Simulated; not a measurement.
in.yaml

```yaml
crystal:
  periodic: [false, false, false]
  atoms:
    - {symbol: B, position_ang: [0.000000, 0.000000, 0.000000]}
    - {symbol: B, position_ang: [0.000000, 0.000000, 4.237000]}
basis:
  gaussian: {orbitals: cc-pVTZ}
magnetization: {spin_polarized: true, initial_magnetization: 2}
hamiltonian: {xc: {name: PBE}}
output: {orbitals: {seedname: orbitals}}
```

```sh
$ dft run in.yaml --threads 1 --pin off --events-out ev --progress --plain --max-ram 2393MiB
```

Task: Roughly how long does this take on 1 thread of Arm Neoverse V1, shared host, and how much host memory?

Result: 14 s wall and 0.09 GiB.

```
424 factors; their error is unknown
mean field evaluation 1: about -1339.3164 eV, gradient 3.6e0 eV
mean field evaluation 2: about -1339.4162 eV, gradient 1.8e0 eV
mean field evaluation 4: about -1339.4460 eV, gradient 4.0e-2 eV
mean field evaluation 8: about -1339.4392 eV, gradient 4.0e-3 eV
mean field evaluation 16: about -1339.4392 eV, gradient 4.1e-5 eV
mean field evaluation 32: about -1339.4601 eV, gradient 1.9e-3 eV
mean field evaluation 64: about -1339.4392 eV, gradient 3.0e-6 eV
mean field evaluation 96: about -1339.3537 eV, gradient 2.6e-1 eV
mean field evaluation 128: about -1339.3598 eV, gradient 8.8e-2 eV
mean field evaluation 160: about -1339.4594 eV, gradient 5.8e-5 eV
mean field evaluation 192: about -1339.3453 eV, gradient 2.8e-1 eV
mean field evaluation 224: about -1339.4600 eV, gradient 3.6e-2 eV
mean field evaluation 256: about -1339.4464 eV, gradient 3.5e-1 eV
mean field -1339.46005445 eV, -49.2242490824 hartree, gradient 4.2e-6 eV, S^2 2.004507; 23 other end points of the search recorded, 0 dependent functions left out
reference -1339.46009225 eV, -49.2242504715 hartree; 6, 4 occupied and 54, 56 virtual orbitals, 424 factors
Total energy: -1339.46009225 eV, -49.2242504715 hartree
```
